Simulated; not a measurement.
Input for the program: R-PBE/def2-TZVPPD on Si2H6 (SMILES [SiH3][SiH3]) with ghost functions, monomers drawn apart or pushed together. Files ending in .json are basis or fitting sets from the Basis Set Exchange.

Input:
```yaml
crystal:
  periodic: [false, false, false]
  atoms:
    - {symbol: Si, position_ang: [1.14718616, -0.21928436, 7.43531060]}
    - {symbol: Si, position_ang: [-1.19282470, -0.32222338, 7.31825672]}
    - {symbol: H, position_ang: [1.60516075, 1.18874889, 7.35325471]}
    - {symbol: H, position_ang: [1.76813121, -0.98752757, 6.33076424]}
    - {symbol: H, position_ang: [1.60660155, -0.79232488, 8.72465212]}
    - {symbol: H, position_ang: [-1.78287094, 0.29361954, 8.53222518]}
    - {symbol: H, position_ang: [-1.64420944, -1.73230147, 7.23470721]}
    - {symbol: H, position_ang: [-1.69984664, 0.40746941, 6.13160957]}
basis:
  gaussian:
    orbitals: def2-TZVPPD.json
    ghost_atoms:
      - {symbol: Ge, position_ang: [0.01233141, 0.13777355, 0.04474913]}
      - {symbol: H, position_ang: [-1.31819227, 0.71739864, -0.45656267]}
      - {symbol: H, position_ang: [0.68985238, 1.14778768, 0.98215662]}
      - {symbol: H, position_ang: [0.93404062, -0.14895454, -1.15010930]}
      - {symbol: H, position_ang: [-0.25299990, -1.16594684, 0.81128662]}
hamiltonian:
  xc: {name: PBE}
scf: {lower_state_search: off}
```

The head of its log:

```
WARN dft: RAYON_NUM_THREADS=1 ignored (pool sized by the plan → 1); use --threads N
Functional definition: PBE
these checks for a lower state are left out or cut short: stability, starts, cluster_reference, orbital_swaps, neighbouring_geometries, increment
integrals: 0.30 GiB planned
1540 factors; their error is unknown
mean field: 1.70 GiB planned
mean field evaluation 1: about -15843.1495 eV, gradient 1.8e1 eV
mean field evaluation 2: about -15844.1413 eV, gradient 1.0e1 eV
```

Q: Give the final energy of this run.

A: -582.2738 hartree.
